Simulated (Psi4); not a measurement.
# CAM-B3LYP/def2-TZVPPD run of [HO2]− (hydroperoxide(1-))

Aim: the energy change on altering one bond length of [HO2]− (hydroperoxide(1-)) at CAM-B3LYP/def2-TZVPPD, from 2 runs. 

The results are computed with Psi4 1.11.

1 further run of the same task is left out (set aside as unsound or not needed).

**1. The system as given**

[HO2]−: 3 atoms, total charge -1, spin state singlet. SMILES: `[O-]O`. Geometry: relaxed at PBE0-D4/def2-TZVPD.

Bond lengths: O1–O2 1.479 Å, O2–H3 0.961 Å. Angles: O1–O2–H3 100.1°.

**2. A single-point energy at CAM-B3LYP/def2-TZVPPD**

The input, job.json:

```json
{
 "schema_name": "qcschema_input",
 "schema_version": 1,
 "molecule": {
  "schema_name": "qcschema_molecule",
  "schema_version": 2,
  "symbols": ["O", "O", "H"],
  "geometry": [-0.67606842, 1.93808422, -0.15274656, -0.45780505, -0.84259108, -0.341568, 1.13389237, -1.09551203, 0.49429566],
  "molecular_charge": -1,
  "molecular_multiplicity": 1,
  "fix_symmetry": "c1",
  "fix_com": true,
  "fix_orientation": true
 },
 "driver": "energy",
 "model": {
  "method": "cam-b3lyp",
  "basis": "def2-TZVPPD"
 },
 "keywords": {
  "puream": true,
  "e_convergence": 1e-09,
  "d_convergence": 1e-08,
  "scf_type": "pk",
  "dft_radial_points": 99,
  "dft_spherical_points": 590,
  "scf_properties": ["MULLIKEN_CHARGES", "LOWDIN_CHARGES", "MAYER_INDICES"]
 }
}
```

On the command line:

```sh
$ psi4 --qcschema job.json -n 1 --memory 2200MB
```

stdout:

```text
[...]
  Running in c1 symmetry.
[...]
  Nuclear repulsion =   29.527067201919131
[...]
  Multiplicity = 1
[...]
  Nalpha       = 9
  Nbeta        = 9
[...]
    Number of basis functions: 97
[...]
   @RKS iter   1:  -150.75213587538084   -5.75065e-01   7.27632e-03 DIIS/ADIIS
[...]
   @RKS iter  12:  -150.96664134011354   -4.97948e-11   9.84564e-09 DIIS
[...]
    Orbital Energies [Eh]
    ---------------------
    Doubly Occupied:
       1A    -18.978130     2A    -18.899342     3A     -0.867535
       4A     -0.608438     5A     -0.292277     6A     -0.195948
       7A     -0.175756     8A     -0.034090     9A     -0.008645
[...]
  @RKS Final Energy:  -150.96664134011354
   => Energetics <=
    Nuclear Repulsion Energy =             29.5270672019191309
    One-Electron Energy =                -271.9435329652105793
    Two-Electron Energy =                 104.4478362048335782
    DFT Exchange-Correlation Energy =     -12.9980117816556611
    Empirical Dispersion Energy =           0.0000000000000000
    VV10 Nonlocal Energy =                  0.0000000000000000
    Total Energy =                       -150.9666413401135401
[...]
 Multipole Moments:
 ------------------------------------------------------------------------------------
     Multipole            Electronic (a.u.)      Nuclear  (a.u.)        Total (a.u.)
 ------------------------------------------------------------------------------------
 L = 1.  Multiply by 2.5417464519 to convert [e a0] to [Debye]
 Dipole X            :          9.0235945           -7.9370954            1.0864991
 Dipole Y            :         -9.0390989            7.6684331           -1.3706658
 Dipole Z            :          3.8984090           -3.4602208            0.4381882
 Magnitude           :                                                    1.8031123
[...]
  Mulliken Charges: (a.u.)
   Center  Symbol    Alpha    Beta     Spin     Total
       1     O     4.40712  4.40712  0.00000 -0.81424
       2     O     4.16013  4.16013  0.00000 -0.32027
       3     H     0.43275  0.43275  0.00000  0.13451
   Total alpha =  9.00000, Total beta =  9.00000, Total charge = -1.00000
  Lowdin Charges: (a.u.)
   Center  Symbol    Alpha    Beta     Spin     Total
       1     O     4.28648  4.28648  0.00000 -0.57296
       2     O     4.06673  4.06673  0.00000 -0.13346
       3     H     0.64679  0.64679  0.00000 -0.29358
[...]
```

The result, in JSON:

```text
{
 "driver": "energy",
 "model": {
  "method": "cam-b3lyp",
  "basis": "def2-TZVPPD"
 },
 "success": true,
 "return_result": -150.96664134011354,
 "properties": {
  "calcinfo_nbasis": 97,
  "calcinfo_nmo": 97,
  "calcinfo_nalpha": 9,
  "calcinfo_nbeta": 9,
  "calcinfo_natom": 3,
  "nuclear_repulsion_energy": 29.52706720191913,
  "return_energy": -150.96664134011354,
  "scf_one_electron_energy": -271.9435329652106,
  "scf_two_electron_energy": 104.44783620483358,
  "scf_xc_energy": -12.998011781655661,
  "scf_dipole_moment": [1.0864991341654395, -1.3706657776957893, 0.43818816993815934],
  "scf_total_energy": -150.96664134011354,
  "scf_iterations": 12
 }
}
```

Wall time 23 s (1 thread of Intel Xeon at 2.50GHz (Skylake/Cascade Lake), shared host); peak memory 0.92 GiB.

**3. The distorted shape: energy and gradient at CAM-B3LYP/def2-TZVPPD**

The input, ho2.xyz:

```xyz
3
HO2
O     -0.392411     1.467044    -0.050853
O     -0.242260    -0.445880    -0.180750
H      0.600030    -0.579720     0.261570
```

The input, ho2_ase.py:

```python
import numpy as np
from ase.calculators.psi4 import Psi4
from ase.io import read

mol = read('ho2.xyz')
calc = Psi4(atoms=mol, method='cam-b3lyp', basis='def2-TZVPPD', memory='2200MB', num_threads=1, charge=-1, multiplicity=1, label='psi4-calc')
calc.psi4.set_options({'puream': True, 'e_convergence': 1e-09, 'd_convergence': 1e-08, 'scf_type': 'pk', 'dft_radial_points': 99, 'dft_spherical_points': 590})
mol.calc = calc

forces = mol.get_forces()
print(f'energy: {mol.get_potential_energy():.6f} eV')
print('forces / eV A^-1')
print(np.round(forces, 5))
```

On the command line:

```sh
$ python ho2_ase.py
```

psi4-calc.dat:

```text
[...]
  Running in c1 symmetry.
[...]
  Nuclear repulsion =   23.860121011768914
[...]
  Multiplicity = 1
[...]
  Nalpha       = 9
  Nbeta        = 9
[...]
    Number of basis functions: 97
[...]
   @RKS iter   1:  -150.74519201815741   -8.75464e-01   6.72828e-03 ADIIS/DIIS
[...]
   @RKS iter  13:  -150.92693404300812   -1.02602e-11   2.75716e-09 DIIS
[...]
    Orbital Energies [Eh]
    ---------------------
    Doubly Occupied:
       1A    -18.975474     2A    -18.959711     3A     -0.798432
       4A     -0.660661     5A     -0.269679     6A     -0.154235
       7A     -0.142326     8A     -0.081838     9A     -0.070942
[...]
  @RKS Final Energy:  -150.92693404300812
   => Energetics <=
    Nuclear Repulsion Energy =             23.8601210117689142
    One-Electron Energy =                -260.4807987673565322
    Two-Electron Energy =                  98.6035750204000436
    DFT Exchange-Correlation Energy =     -12.9098313078205429
    Empirical Dispersion Energy =           0.0000000000000000
    VV10 Nonlocal Energy =                  0.0000000000000000
    Total Energy =                       -150.9269340430081172
[...]
 Multipole Moments:
 ------------------------------------------------------------------------------------
     Multipole            Electronic (a.u.)      Nuclear  (a.u.)        Total (a.u.)
 ------------------------------------------------------------------------------------
 L = 1.  Multiply by 2.5417464519 to convert [e a0] to [Debye]
 Dipole X            :         -0.3125461            0.8334664            0.5209204
 Dipole Y            :          0.4289845           -0.9905868           -0.5616023
 Dipole Z            :         -0.1222143            0.3428584            0.2206441
 Magnitude           :                                                    0.7971443
[...]
  -Total Gradient:
     Atom            X                  Y                   Z
    ------   -----------------  -----------------  -----------------
       1       -0.009510276055     0.063772542568     0.001885839729
       2        0.010152584859    -0.053644023627    -0.000418028268
       3       -0.000642175712    -0.010128578299    -0.001467745792
[...]
```

The script printed:

```text
energy: -4106.931064 eV
forces / eV A^-1
[[ 0.48904 -3.27932 -0.09697]
 [-0.52207  2.75849  0.0215 ]
 [ 0.03302  0.52083  0.07547]]
```

Run time: 39 s. Hardware: 1 thread of Intel Xeon at 2.50GHz (Skylake/Cascade Lake), shared host; peak memory 0.92 GiB.

**4. What came out**

At CAM-B3LYP/def2-TZVPPD:

| quantity | value |
| --- | --- |
| first shape: total energy | -150.96664 Eh |
| first shape: HOMO energy | -0.24 eV |
| first shape: LUMO energy | 5.36 eV |
| first shape: HOMO–LUMO gap (to an unbound level, set by the basis) | 5.60 eV |
| distorted shape: total energy | -150.92693 Eh |
| distorted shape: HOMO energy | -1.93 eV |
| distorted shape: LUMO energy | 4.60 eV |
| distorted shape: HOMO–LUMO gap (to an unbound level, set by the basis) | 6.53 eV |
| distorted shape: largest force on an atom | 3.317 eV/Å |
| energy change with the O1–O2 bond stretched from 1.479 to 1.923 Å | 1.080 eV |

**Reading.** With the O1–O2 bond stretched from 1.479 to 1.923 Å the energy rises by 1.08 eV (25 kcal/mol). The first shape isn't relaxed at this level, so the change isn't measured from a minimum.
